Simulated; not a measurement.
The input, for the program:

```yaml
crystal:
  periodic: [false, false, false]
  atoms:
    - {symbol: Zr, position_ang: [0.038942, 0.005121, 0.574124]}
    - {symbol: Si, position_ang: [-0.125932, -0.070645, -1.720720]}
    - {symbol: H, position_ang: [-0.049311, 1.279751, -0.868213]}
    - {symbol: H, position_ang: [0.033797, 0.225224, -3.146505]}
basis:
  gaussian: {orbitals: def2-SVP}
total_charge: 1
magnetization: {spin_polarized: false, initial_magnetization: 2}
hamiltonian: {pseudopotentials: {relativity: none}}
correlation: {method: ccsd_t, electrons: outside_noble_gas}
accuracy: high
output: {forces: true}
```

```sh
$ dft run in.yaml --threads 1 --pin off --events-out ev --progress --plain --max-ram 2393MiB
```

Question: One thing in this input was set wrong on purpose, beside settings that are merely unusual. What is the gravest fault, and what does the program do?

Answer: Multiplicity of wrong parity. How the run ends: refused.
```
Error: a molecule whose nuclei and cores have a total charge of 28 cannot have a net charge of 1 together with 2 unpaired electrons
```

Time and hardware: the CCSD(T)/def2-SVP run behind this (4 atoms in its input) lasted 0.03 s of wall time on one thread of Arm Neoverse V1. The host was shared, and the program was a development build.
